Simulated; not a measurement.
# Na2 (charge +1): ladder of basis sets in Python

How does the energy of Na2 (charge +1) converge with the basis? A script is to give a ladder of basis sets; the system is Na2 (charge +1).

Program: an electronic-structure code, driven from Python. The levels of theory stand in the script. These are calculated values, not measurements.

### 1 Starting point

Bond lengths: Na1–Na2 3.250 Å.

The script holds or builds the structure itself.

### 2 The code

Contents of na2_basis.py:

```python
# -*- coding: utf-8 -*-
'''Basis-set convergence for Na2(+).'''

import dft as az


def main():
    geometry_ang = [
        ('Na', (0.0, 0.0, 0.0)),
        ('Na', (0.0, 0.0, 3.25)),
    ]
    geometry = az.Crystal.molecule()
    for symbol, xyz in geometry_ang:
        geometry = geometry.atom(symbol, xyz)

    model = (
        geometry.calculation()
        .functional('hf')
        .charge(1)
        .spin('collinear', total=1)
    )

    energies = {}
    for basis in ['cc-pVDZ', 'cc-pVTZ', 'cc-pVQZ']:
        report = model.basis(gaussian=basis).run(threads=1, backend='cpu').report
        size = report['n_frozen'] + report['n_occupied'][0] + report['n_virtual'][0]
        energies[basis] = (report['reference_energy_ev'] / 27.211386246, report['free_energy_ev'] / 27.211386246)
        print(f'{basis:14s} {size:4d} orbitals  reference {energies[basis][0]:14.6f} Ha  total {energies[basis][1]:14.6f} Ha')

    last = energies['cc-pVQZ'][1]
    for basis, (_, total) in energies.items():
        print(f'{basis:14s} lies {27.211386 * (total - last):9.4f} eV above cc-pVQZ')


if __name__ == '__main__':
    main()
```

### 3 Launch

Run with:

```console
$ python na2_basis.py
```

What it wrote:

```text
cc-pVDZ          36 orbitals  reference    -323.556520 Ha  total    -323.556520 Ha
cc-pVTZ          68 orbitals  reference    -323.566781 Ha  total    -323.566781 Ha
cc-pVQZ         118 orbitals  reference    -323.568220 Ha  total    -323.568220 Ha
cc-pVDZ        lies    0.3184 eV above cc-pVQZ
cc-pVTZ        lies    0.0392 eV above cc-pVQZ
cc-pVQZ        lies    0.0000 eV above cc-pVQZ
```

Wall time 1.8 s (1 thread of Arm Neoverse V1, shared host); peak memory 0.22 GiB.

### 4 What each run gave

One row for each of the 3 runs:

```csv
run,basis,energy (eV),<S²>,SCF cycles,CPU time (s)
1,cc-pVDZ,-8804.4214,0.75,10,0.18
2,cc-pVTZ,-8804.7006,0.75,12,0.32
3,cc-pVQZ,-8804.7398,0.75,13,0.89
```

### 5 Summary of results

```
                           quantity              value
                      runs compared                  3
change of the total from set to set  -0.279, -0.039 eV
```

Against cc-pVDZ: cc-pVTZ -10.3 mHa and cc-pVQZ -11.7 mHa. The last step alone is -1.44 mHa. The drop along the ladder measures the basis error, and is no property of the molecule. The geometry is a force-field or estimated start, not a minimum of this method, and the last set is no limit. Much of the fall in a total is atomic energy, which cancels in bond and reaction energies. The species is open-shell (spin multiplicity 2). 
